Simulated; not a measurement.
# AlBH2 (singlet): wave-function methods side by side at scale of all distances = 2.020, 6-31G

How much of the correlation energy of AlBH2 (singlet) does each wave-function method recover here?

Program: an electronic-structure code, Gaussian basis. Level of theory: 6-31G, core rule «outside noble gas», up to 6 orbitals frozen. These are calculated values, not measurements.

The runs, in order: UHF; CCSD(T) on RHF; CCSD(T) on UHF; BCCD(T) on RHF; CISD; CCSDT(Q) on RHF; CCSDT(Q) on UHF; CCSDTQ on RHF; CASSCF and MRCISD+Q, 2 electrons in 2 orbitals; CASSCF and NEVPT2, 2 electrons in 2 orbitals; CASSCF and MRCISD+Q, 8 electrons in 10 orbitals; CASSCF and NEVPT2, 8 electrons in 10 orbitals; Full CI.

10 further runs of the same task are left out: 8 that didn't finish, 2 set aside as unsound or not needed.

## Step 1: What is computed

The geometry derives from a PBE0/def2-TZVP stationary point (not a proven minimum). All distances are scaled together.

4 atoms, charge 0, spin multiplicity 1.

Atoms are counted from 1 here; the program's logs count them from 0.

No contacts short enough for the rule that draws bonds.

## Step 2: UHF

in.yaml reads:

```yaml
crystal:
  periodic: [false, false, false]
  atoms:
    - {symbol: B, position_ang: [0.000000, -0.477892, 2.883281]}
    - {symbol: Al, position_ang: [0.000000, 0.234998, -1.206003]}
    - {symbol: H, position_ang: [0.000000, 0.740895, 4.971982]}
    - {symbol: H, position_ang: [0.000000, -1.905769, -3.614111]}
basis:
  gaussian: {orbitals: 6-31G}
magnetization: {spin_polarized: true, initial_magnetization: 0}
hamiltonian: {xc: hf}
output: {orbitals: {seedname: orbitals}}
```

On the command line:

```bash
dft run in.yaml --threads 1 --pin off --events-out ev --progress --plain --max-ram 2393MiB
```

Further steps of the session: CCSD(T) on RHF; CCSD(T) on UHF; BCCD(T) on RHF; CISD; CCSDT(Q) on RHF; CCSDT(Q) on UHF; CCSDTQ on RHF; CASSCF and MRCISD+Q, 2 electrons in 2 orbitals; CASSCF and NEVPT2, 2 electrons in 2 orbitals; CASSCF and MRCISD+Q, 8 electrons in 10 orbitals; CASSCF and NEVPT2, 8 electrons in 10 orbitals; Full CI.

**Question.** What will the summary of the whole plan be? Wanted: FCI below the RHF energy; RMP2 from FCI; UMP2 from FCI; RCCSD from FCI; RCCSD(T) from FCI; UCCSD(T) from FCI; RCCSDT(Q) from FCI; UCCSDT(Q) from FCI; NEVPT2 pair from FCI.

The runs gave:

| quantity | value |
| --- | --- |
| FCI below the RHF energy | -5.1250 eV |
| RMP2 from FCI | +226.9 kJ/mol |
| UMP2 from FCI | +173.0 kJ/mol |
| RCCSD from FCI | +11.0 kJ/mol |
| RCCSD(T) from FCI | +1.9 kJ/mol |
| UCCSD(T) from FCI | +4.8 kJ/mol |
| RCCSDT(Q) from FCI | 0.0 kJ/mol |
| UCCSDT(Q) from FCI | -0.3 kJ/mol |
| NEVPT2 pair from FCI | +155.8 kJ/mol |
| NEVPT2 valence from FCI | +17.3 kJ/mol |
| MRCISD+Q valence from FCI | +0.6 kJ/mol |
| levels within 1 kcal/mol (43 meV) | RCCSD(T), BCCD(T), RCCSDT, UCCSDT, RCCSDT(Q), UCCSDT(Q), RCCSDTQ, MRCISD valence, MRCISD+Q valence |
| T1 diagnostic | 0.066 |
| effectively unpaired electrons | 1.19 |

What this shows: RCCSD(T) lands +1.9 kJ/mol from the yardstick (0.4 % of the correlation energy). CCSD(T) misses by +1.9 kJ/mol on the restricted determinant and by +4.8 kJ/mol on the unrestricted one; the two need not hold the same state or core. UCCSDT(Q) falls below full CI: unrestricted runs freeze a spin-polarised core, another one than full CI's, and coupled cluster isn't variational. With 1.2 effectively unpaired electrons against 0 the state is strongly multireference. Coupled cluster on one determinant still stays close here. Of the multireference levels listed MRCISD+Q valence comes nearest in total energy (+0.6 kJ/mol), which doesn't show that its space is the better one. These misses are within one basis, not against nature.

Time and hardware: 13 timed runs behind this (inputs of 4 atoms) took 0.48 s to 3 min of wall time each (median 2.4 s), on one thread of Arm Neoverse V1. For example: BCCD(T)/6-31G, 1.5 s; CCSD(T)/6-31G (2 runs), 1.6 to 24 s each; CCSDT(Q)/6-31G (2 runs), 2.4 to 38 s each; CCSDTQ/6-31G, 24 s. This isn't a like-for-like benchmark. The hosts were shared, and the program was a development build.
